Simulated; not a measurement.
C axis length (Å) of solids drawn from the class of elemental solids other than molecular ones, at two levels: r²SCAN (plane waves, PAW), and HSE06 (PAW).

```
solid                       r²SCAN   HSE06  shift (%)
--------------------------  ------  ------  ---------
hcp Ti                       4.638   4.643      +0.11
hcp Sc                       5.192   5.222      +0.58
hcp Lu                       5.454   5.574      +2.20
hcp Zn                       4.924   5.196      +5.52
α-phase B                   12.514  12.495      -0.15
hcp Be                       3.564   3.567      +0.08
hcp Cd                       5.767   5.885      +2.05
body-centred tetragonal In   4.986   5.020      +0.68
hcp Mg                       5.152   5.133      -0.37
```

The shifts run from -0.37 % to +5.52 %, with a median of +0.58 %.

Over all 9 rows HSE06 is the larger in 7.

The HSE06 runs used coarser k-meshes than the r²SCAN ones (12×12×6 against 24×24×12 for hcp Ti and hcp Zn). Shifts of about 0.1 % in the metals may therefore come from the mesh, as may part of the shift in hcp Zn and hcp Cd, whose c axes are soft.

Database compounds that came out metallic weren't drawn.

The program's runs of these crystals have no spin polarisation. A magnetic state wasn't tried for hcp Ti, hcp Sc with meta-GGA or hybrid levels, which favour moments.

Spin–orbit coupling is left out, also for the solids with elements from indium on (hcp Lu, body-centred tetragonal In); its size isn't shown.

The program's density-functional and Hartree–Fock values are scalar-relativistic unless marked +SOC, with PAW data made under PBE.
